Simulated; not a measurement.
Input file for the program: U-wB97X-V/cc-pVTZ on CH4 (SMILES C), a point of a bond scan (R = 3.485 Å).

Input:
```yaml
crystal:
  periodic: [false, false, false]
  atoms:
    - {symbol: C, position_ang: [0.00000000, 0.00000000, 0.00000000]}
    - {symbol: H, position_ang: [-2.27207242, -0.87492381, -2.49405629]}
    - {symbol: H, position_ang: [0.12630460, 1.08176828, 0.01282702]}
    - {symbol: H, position_ang: [-0.37572555, -0.33314761, 0.96653142]}
    - {symbol: H, position_ang: [0.95944358, -0.47520698, -0.19996584]}
basis:
  gaussian:
    orbitals: cc-pVTZ
hamiltonian:
  xc: {name: wB97X-V}
magnetization: {spin_polarized: true, initial_magnetization: 0}
```

The head of its log:

```
WARN dft: RAYON_NUM_THREADS=2 ignored (pool sized by the plan → 2); use --threads N
Functional definition: wB97X-V
integrals: 0.02 GiB planned
404 factors; their error is unknown
integrals: 0.05 GiB planned
123 factors; integrals over basis functions are off by at most 2.7e-5 eV
mean field: 0.26 GiB planned
mean field evaluation 1: about -1083.8227 eV, gradient 3.3e1 eV
mean field evaluation 2: about -1078.0477 eV, gradient 4.4e1 eV
```

### Question
Predict the final total energy.

### Answer
-40.3252 hartree. Its determinant has ⟨S²⟩ = 0.99, a mixture of spin states.
